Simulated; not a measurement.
# Nudged elastic band run: BClH4O

Input file:

```yaml
crystal:
  periodic: [false, false, false]
  atoms:
    - { symbol: B, position_ang: [-0.137369, -0.433073, -0.016098] }
    - { symbol: O, position_ang: [-0.508385, 0.166955, 1.150907] }
    - { symbol: H, position_ang: [-1.143596, -0.349035, 1.681552] }
    - { symbol: H, position_ang: [0.651741, 0.176733, -0.706654] }
    - { symbol: H, position_ang: [-0.596615, -1.522277, -0.311536] }
    - { symbol: Cl, position_ang: [0.790748, 3.00318, 1.649766] }
    - { symbol: H, position_ang: [0.183676, 1.842217, 1.576563] }
basis:
  gaussian: { orbitals: def2-SVP }
hamiltonian:
  xc: pbe
  dispersion: d4
neb:
  order_check: false
  images: 9
  f_tol: 0.03
  max_iterations: 60
  final_atoms:
    - { symbol: B, position_ang: [0.02933592, 0.35182561, 0.03125138] }
    - { symbol: O, position_ang: [-0.14440088, -0.10304157, 1.63362512] }
    - { symbol: H, position_ang: [-1.08018629, 0.08542778, 1.86192119] }
    - { symbol: H, position_ang: [1.17428012, 0.02657908, -0.22410368] }
    - { symbol: H, position_ang: [-0.88326722, -0.24396188, -0.51480561] }
    - { symbol: Cl, position_ang: [-0.21814106, 2.18677335, 0.10912674] }
    - { symbol: H, position_ang: [0.36257943, 0.58109763, 2.12748486] }
  initial_path:
    images:
      - { positions_ang: [[-0.137369, -0.433073, -0.016098], [-0.508385, 0.166955, 1.150907], [-1.143596, -0.349035, 1.681552], [0.651741, 0.176733, -0.706654], [-0.596615, -1.522277, -0.311536], [0.790748, 3.00318, 1.649766], [0.183676, 1.842217, 1.576563]] }
      - { positions_ang: [[-0.09345456, -0.35779655, -0.00208804], [-0.42969321, 0.15157803, 1.28006732], [-1.12582508, -0.31448211, 1.75589505], [0.75596142, 0.12331228, -0.64946979], [-0.65232207, -1.24226986, -0.37916974], [0.6505428, 2.81088887, 1.43299873], [0.1349907, 1.71346934, 1.58626647]] }
      - { positions_ang: [[-0.04954011, -0.2825201, 0.01192192], [-0.35100142, 0.13620106, 1.40922764], [-1.10805416, -0.27992922, 1.83023809], [0.86018183, 0.06989156, -0.59228558], [-0.70802915, -0.96226271, -0.44680348], [0.5103376, 2.61859773, 1.21623146], [0.08630541, 1.58472167, 1.59596994]] }
      - { positions_ang: [[-0.00562567, -0.20724365, 0.02593188], [-0.27230963, 0.12082409, 1.53838797], [-1.09028325, -0.24537633, 1.90458114], [0.96440225, 0.01647085, -0.53510137], [-0.76373622, -0.68225557, -0.51443722], [0.3701324, 2.4263066, 0.99946419], [0.03762011, 1.45597401, 1.60567341]] }
      - { positions_ang: [[0.03828878, -0.13196719, 0.03994184], [-0.19361784, 0.10544712, 1.66754829], [-1.07251233, -0.21082345, 1.97892418], [1.06862267, -0.03694987, -0.47791716], [-0.8194433, -0.40224842, -0.58207096], [0.2299272, 2.23401547, 0.78269693], [-0.01106519, 1.32722634, 1.61537688]] }
      - { positions_ang: [[0.08220322, -0.05669074, 0.0539518], [-0.11492605, 0.09007015, 1.79670861], [-1.05474141, -0.17627056, 2.05326723], [1.17284309, -0.09037059, -0.42073295], [-0.87515037, -0.12224128, -0.6497047], [0.089722, 2.04172434, 0.56592966], [-0.05975049, 1.19847868, 1.62508035]] }
      - { positions_ang: [[0.07162976, 0.02501253, 0.04941172], [-0.12082101, 0.05144781, 1.76409191], [-1.05983039, -0.12393089, 2.01499802], [1.17313049, -0.06698066, -0.38140709], [-0.87677374, -0.1465854, -0.62272488], [0.02814939, 2.07073414, 0.47456907], [0.0247155, 1.07500247, 1.72556125]] }
      - { positions_ang: [[0.0610563, 0.1067158, 0.04487163], [-0.12671598, 0.01282546, 1.73147521], [-1.06491936, -0.07159122, 1.97672881], [1.1734179, -0.04359072, -0.34208124], [-0.87839711, -0.17092952, -0.59574507], [-0.03342322, 2.09974394, 0.38320849], [0.10918148, 0.95152626, 1.82604216]] }
      - { positions_ang: [[0.05048284, 0.18841907, 0.04033155], [-0.13261095, -0.02579688, 1.69885852], [-1.07000834, -0.01925156, 1.93845961], [1.1737053, -0.02020079, -0.30275539], [-0.88002048, -0.19527364, -0.56876525], [-0.09499583, 2.12875374, 0.29184791], [0.19364746, 0.82805005, 1.92652306]] }
      - { positions_ang: [[0.03990938, 0.27012234, 0.03579147], [-0.13850592, -0.06441923, 1.66624182], [-1.07509732, 0.03308811, 1.9001904], [1.17399271, 0.00318915, -0.26342954], [-0.88164385, -0.21961776, -0.54178543], [-0.15656845, 2.15776355, 0.20048732], [0.27811344, 0.70457384, 2.02700396]] }
      - { positions_ang: [[0.02933592, 0.35182561, 0.03125138], [-0.14440088, -0.10304157, 1.63362512], [-1.08018629, 0.08542778, 1.86192119], [1.17428012, 0.02657908, -0.22410368], [-0.88326722, -0.24396188, -0.51480561], [-0.21814106, 2.18677335, 0.10912674], [0.36257943, 0.58109763, 2.12748486]] }
```

Command:

```bash
$ dft run input.yaml --threads 1 --pin off --max-ram 2048MiB --backend cpu --events-out ev --progress --plain --runs-dir out
```

Output, in part (warnings, iteration lines, the closing report on the highest movable image, with atoms numbered from 0):

```
NEB end point (image 0): max|allowed force component| = 3.206e-3 eV/Å (the criterion of neb.relax_end_points is 1.000e-2)
NEB end point (image 10): max|allowed force component| = 8.439e-3 eV/Å (the criterion of neb.relax_end_points is 1.000e-2)
NEB iter   1: max|band force component| = 6.659e0 eV/Å  barrier→ = 2.3904 eV  barrier← = 2.4026 eV  Δτ_max = 0.1951 Å  (267 SCF iters)
NEB iter   2: max|band force component| = 3.117e0 eV/Å  barrier→ = 1.0280 eV  barrier← = 1.0402 eV  Δτ_max = 0.1960 Å  (280 SCF iters)
NEB iter   3: max|band force component| = 1.074e0 eV/Å  barrier→ = 0.7316 eV  barrier← = 0.7439 eV  Δτ_max = 0.1983 Å  (254 SCF iters)
NEB iter   4: max|band force component| = 1.443e0 eV/Å  barrier→ = 0.7602 eV  barrier← = 0.7724 eV  Δτ_max = 0.0973 Å  (258 SCF iters)
NEB iter   5: max|band force component| = 1.351e0 eV/Å  barrier→ = 0.8280 eV  barrier← = 0.8402 eV  Δτ_max = 0.0999 Å  (246 SCF iters)
NEB iter   6: max|band force component| = 1.250e0 eV/Å  barrier→ = 0.7762 eV  barrier← = 0.7885 eV  Δτ_max = 0.1001 Å  (248 SCF iters)
NEB iter   7: max|band force component| = 1.586e0 eV/Å  barrier→ = 0.6238 eV  barrier← = 0.6360 eV  Δτ_max = 0.0501 Å  (243 SCF iters)
NEB iter   8: max|band force component| = 8.101e-1 eV/Å  barrier→ = 0.5490 eV  barrier← = 0.5612 eV  Δτ_max = 0.1000 Å  (234 SCF iters)
NEB iter   9: max|band force component| = 7.888e-1 eV/Å  barrier→ = 0.5164 eV  barrier← = 0.5286 eV  Δτ_max = 0.0500 Å  (248 SCF iters)
NEB iter  10: max|band force component| = 5.583e-1 eV/Å  barrier→ = 0.5414 eV  barrier← = 0.5537 eV  CI = image 7  Δτ_max = 0.0947 Å  (236 SCF iters)
NEB iter  11: max|band force component| = 7.097e-1 eV/Å  barrier→ = 0.5949 eV  barrier← = 0.6072 eV  CI = image 7  Δτ_max = 0.0475 Å  (238 SCF iters)
NEB iter  12: max|band force component| = 1.707e-1 eV/Å  barrier→ = 0.5725 eV  barrier← = 0.5848 eV  CI = image 7  Δτ_max = 0.0586 Å  (237 SCF iters)
NEB iter  13: max|band force component| = 7.322e-2 eV/Å  barrier→ = 0.5708 eV  barrier← = 0.5831 eV  CI = image 7  Δτ_max = 0.0289 Å  (240 SCF iters)
NEB iter  14: max|band force component| = 1.104e-1 eV/Å  barrier→ = 0.5703 eV  barrier← = 0.5826 eV  CI = image 7  Δτ_max = 0.0146 Å  (235 SCF iters)
NEB iter  15: max|band force component| = 2.698e-2 eV/Å  barrier→ = 0.5703 eV  barrier← = 0.5825 eV  CI = image 7  Δτ_max = 0.0000 Å  (416 SCF iters)
Total energy: -15296.83046302 eV, -562.1481509517 hartree
Atom 0 at     0.041900     0.057406     0.168112 Å, force    -0.000455     0.009501     0.003845 eV/Å
Atom 1 at    -0.074546    -0.088275     1.646405 Å, force     0.006081    -0.018826     0.016526 eV/Å
Atom 2 at    -0.997087    -0.289035     1.896177 Å, force    -0.004156     0.008163    -0.001744 eV/Å
Atom 3 at     1.158047    -0.139600    -0.251639 Å, force     0.002006     0.000232    -0.005102 eV/Å
Atom 4 at    -0.962806    -0.169171    -0.474235 Å, force    -0.001278    -0.002595    -0.005595 eV/Å
Atom 5 at     0.067224     2.269428     0.479149 Å, force    -0.001159     0.003267    -0.001794 eV/Å
Atom 6 at     0.007469     1.243947     1.560531 Å, force    -0.001039     0.000258    -0.006136 eV/Å
Dipole moment:    -0.336850    -0.174855     0.356928 e Å
```

The run converged. A vibrational analysis at the climbing image gives one clearly imaginary mode, 775i cm⁻¹: a first-order saddle point. The orbitals stay closed-shell, which can raise the energy where a bond breaks towards radicals; this wasn't checked here.

Final band (atoms are numbered from 1 in the order of the input):

| image | path coordinate (Å) | energy (kcal/mol) | Cl6–H7 (Å) | B1–Cl6 (Å) | O2–H7 (Å) |
| --- | --- | --- | --- | --- | --- |
| 0 | 0.00 | 0.0 | 1.31 | 3.93 | 1.86 |
| 1 | 0.45 | 0.1 | 1.31 | 3.89 | 1.87 |
| 2 | 0.90 | 0.5 | 1.31 | 3.79 | 1.89 |
| 3 | 1.34 | 0.9 | 1.31 | 3.63 | 1.95 |
| 4 | 1.79 | 1.3 | 1.31 | 3.41 | 2.04 |
| 5 | 2.24 | 2.0 | 1.31 | 3.08 | 2.04 |
| 6 | 2.69 | 5.8 | 1.33 | 2.64 | 1.76 |
| 7 | 3.14 | 13.2 | 1.49 | 2.23 | 1.34 |
| 8 | 3.61 | 2.5 | 1.93 | 1.94 | 1.03 |
| 9 | 4.08 | -0.2 | 2.41 | 1.86 | 0.99 |
| 10 | 4.54 | -0.3 | 2.64 | 1.85 | 0.98 |

The run took 5.2 min on 1 thread of Arm Neoverse N1, on a shared host, peak memory 0.11 GiB.
